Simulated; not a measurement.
Program: an electronic-structure code.

The input (input.yaml):

```yaml
crystal:
  periodic: [false, false, false]
  atoms:
    - { symbol: C, position_ang: [-0.862441, -0.173912, -0.760103] }
    - { symbol: "N", position_ang: [0.1473, 0.111256, -0.079738] }
    - { symbol: Al, position_ang: [1.611324, 0.607957, 0.755569] }
    - { symbol: H, position_ang: [-0.916516, -1.07685, -1.404976] }
    - { symbol: H, position_ang: [-1.778702, 0.454186, -0.76458] }
    - { symbol: H, position_ang: [1.799044, 0.077363, 2.253819] }
magnetization:
  spin_polarized: true
  initial_magnetization: 1
basis:
  gaussian: { orbitals: def2-SVP }
hamiltonian:
  xc: pbe0
  dispersion: d4
neb:
  order_check: false
  images: 7
  f_tol: 0.05
  max_iterations: 8
  optimiser: bfgs
  climbing: true
  final_atoms:
    - { symbol: C, position_ang: [-0.84342456, -0.15038271, -0.78555875] }
    - { symbol: "N", position_ang: [-0.04469793, -0.08809134, 0.17439757] }
    - { symbol: Al, position_ang: [0.97561062, -0.09747313, 1.60500658] }
    - { symbol: H, position_ang: [-0.7963289, -0.95111074, -1.55405048] }
    - { symbol: H, position_ang: [-1.65370364, 0.59333213, -0.94145092] }
    - { symbol: H, position_ang: [2.3625534, 0.69372581, 1.50164701] }
  initial_path: idpp
```

Run as:

```bash
$ dft run input.yaml --threads 1 --pin off --max-ram 2048MiB --backend cpu --events-out ev --progress --plain --runs-dir out
```

**Question.** Does this input run?

**Answer.** The program refused the input.

```
Error: YAML parse error: error: line 23 column 14: unknown variant `bfgs`, expected one of quadratic_models, fire, lbfgs
  --> <input>:23:14
   |
21 |   f_tol: 0.05
22 |   max_iterations: 8
23 |   optimiser: bfgs
   |              ^ unknown variant `bfgs`, expected one of quadratic_models, fire, lbfgs
24 |   climbing: true
25 |   final_atoms:
```

The PBE0-D4/def2-SVP path search behind this (6 atoms in its input) lasted 0.02 s of wall time on one thread of Intel Xeon 6975P-C (Granite Rapids). The host was shared, so the time is rough. The program was a development build.
